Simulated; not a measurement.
Correcting a cheap level on S-containing molecules

The atomisation enthalpy at 298 K in kJ/mol of 7 S-containing molecules: x at B2PLYP/def2-TZVPP, y from tabulated heats of molecules and atoms (CRC Handbook of Chemistry and Physics). Shapes, held fixed at every level: PBE0-D4/def2-TZVP. Flexible molecules stand in one conformer, not always the lowest. Computed values hold a harmonic thermal term (PBE0-D4/def2-TZVP) and the atoms' spin-orbit lowering. Programs: an electronic-structure code.

| molecule | x (kJ/mol) | y (kJ/mol) |
| --- | --- | --- |
| C2H6OS (dimethyl sulfoxide) | 3368 | 3419 |
| C4H6S (2,3-dihydrothiophene) | 4316 | 4362 |
| C3H8S2 (1,3-propanedithiol) | 4414 | 4478 |
| C4H8S (tetrahydrothiophene) | 4857 | 4923 |
| C4H10OS (diethyl sulfoxide) | 5692 | ? |
| C5H10S (cyclopentanethiol) | 6009 | 6089 |
| C5H10S (thiane) | 6024 | 6105 |

**Question.** Fit y = c + s·x to the known rows and predict y for C4H10OS.

**Answer.** 
1. Means of the 6 rows: x = 4831.33, y = 4896.0.
2. Σ(Δx)² = 5391091, Σ(Δx·Δy) = 5458560, so the slope is 5458560/5391091 = 1.0125.
3. Intercept: 4896.0 − (1.0125) × 4831.33 = 4.3. The largest residual of the fit is 12.
4. C4H10OS: 4.3 + 1.0125 × 5692 = 5767 kJ/mol.

The tabulated heats give 5779 kJ/mol, so the prediction is off by -12 kJ/mol, within the largest residual. Uncorrected, B2PLYP/def2-TZVPP misses it by -87 kJ/mol, and the other rows by 65 on average. The line removes about 90 % of this miss. Left out in turn, the other rows are missed by 6 kJ/mol on average, so much of the error is systematic among these molecules.

Time and hardware: 14 timed runs behind this (inputs of 10 to 16 atoms) needed 3.4 s to 3.5 min of wall time each (median 46 s), on 2 to 4 threads of various AMD EPYC, Arm Neoverse and Intel Xeon processors (where recorded), plus one NVIDIA H100 GPU for 6 of the runs. Launch command of the longest: `dft run in.yaml --threads 4 --pin off --events-out ev --progress --plain --max-ram 10444MiB`. Some hosts and some GPUs were shared, so the times are rough. The program was a development build.
